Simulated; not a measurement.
Run this with the program through its Python package and show what comes out.

The script, `composite_h4n2si.py`:
```python
"""A composite energy for H4N2Si: DFT geometry, MP2 basis limit, coupled-cluster correction."""

import itertools
import warnings

import dft as az
from ase.data import atomic_numbers, covalent_radii
import numpy as np


def main() -> None:
    warnings.simplefilter("ignore", az.DeckWarning)

    system = (
        az.Crystal.molecule()
        .atom("N", (-0.9757, 0.4178, -0.5039))
        .atom("Si", (-0.197, -1.0088, -0.4107))
        .atom("N", (0.9983, -0.3536, 0.5437))
        .atom("H", (-1.9325, 0.321, -0.7355))
        .atom("H", (-1.0118, 0.8846, 0.3911))
        .atom("H", (1.2706, 0.5764, 0.1783))
        .atom("H", (1.9094, -0.9054, 0.4913))
    )

    setup = (
        system.calculation()
        .basis(gaussian="def2-SVP")  # atom-centred Gaussian functions
        .functional("B3LYP")
    )
    symbols = [site.symbol for site in system.cartesian_sites]
    start = np.array([site.position_ang for site in system.cartesian_sites], dtype=float)
    summary = setup.relax(force_tolerance=0.01).run(threads=1).report
    end = np.array(summary["positions_ang"])
    # pairs closer than 1.2 times the sum of covalent radii, before or after
    radius = [covalent_radii[atomic_numbers[s]] for s in symbols]
    span = lambda where, i, j: np.linalg.norm(where[i] - where[j])
    bonded = [(i, j) for i, j in itertools.combinations(range(len(symbols)), 2) if min(span(start, i, j), span(end, i, j)) < 1.2 * (radius[i] + radius[j])]
    print("pair        before    after (A)")
    for i, j in bonded:
        print(f"{symbols[i]}{i}-{symbols[j]}{j}".ljust(10), f"{span(start, i, j):8.4f} {span(end, i, j):8.4f}")

    minimum = az.Crystal.molecule()
    for symbol, place in zip(symbols, end):
        minimum = minimum.atom(symbol, place.tolist())
    at_minimum = minimum.calculation()
    # MP2 extrapolated to the basis limit, plus the small-basis difference CCSD(T) - MP2
    level = lambda method, basis: at_minimum.basis(gaussian=basis).correlation(method).run(threads=1).report
    small, large, cluster = level("mp2", "cc-pVDZ"), level("mp2", "cc-pVTZ"), level("ccsd_t", "cc-pVDZ")
    corr = lambda each: (each["free_energy_ev"] - each["reference_energy_ev"]) / 27.211386246
    mp2_limit = (27 * corr(large) - 8 * corr(small)) / 19
    pieces = {"HF / cc-pVTZ": large["reference_energy_ev"] / 27.211386246, "MP2 correlation, DZ-TZ limit": mp2_limit, "CCSD(T) - MP2 / cc-pVDZ": corr(cluster) - corr(small)}
    for name, value in pieces.items():
        print(f"{name:32s} {value:14.6f} Ha")
    print(f"{'sum':32s} {sum(pieces.values()):14.6f} Ha")
    print("T1 diagnostic", round(cluster["correlation"]["coupled_cluster"]["t1_diagnostic"], 4))


if __name__ == "__main__":
    main()
```

```console
$ python composite_h4n2si.py
pair        before    after (A)
N0-Si1       1.6280   1.7346
N0-H3        0.9892   1.0153
N0-H4        1.0101   1.0184
Si1-N2       1.6640   1.7346
N2-H5        1.0356   1.0184
N2-H6        1.0665   1.0153
HF / cc-pVTZ                        -400.253222 Ha
MP2 correlation, DZ-TZ limit          -0.581778 Ha
CCSD(T) - MP2 / cc-pVDZ               -0.045320 Ha
sum                                 -400.880320 Ha
T1 diagnostic 0.0147
```

Caveats:
- Total energies depend on the basis set; only differences at equal settings carry meaning.
- The sum leaves out core correlation, relativity, the Hartree-Fock basis error and zero-point energy; a DZ-TZ extrapolation is rough.
- b3lyp holds the VWN-RPA fit, as in Gaussian; the form of ORCA and Turbomole is b3lyp5.
- Inner cores stay frozen, so this is valence correlation.
- For Al to Cl the sets with a tight d function, cc-pV(X+d)Z, are usual.
- An extrapolation from small basis sets is rough.
- Wall time of the script: 17 s on 1 thread of Intel(R) Xeon(R) Platinum 8488C (Sapphire Rapids), with other jobs on the host, peak memory 0.31 GiB.

(A comment or docstring line of the script was reworded after the run, the code is as it ran; lines on the test bed's own set-up are left out of the output.)
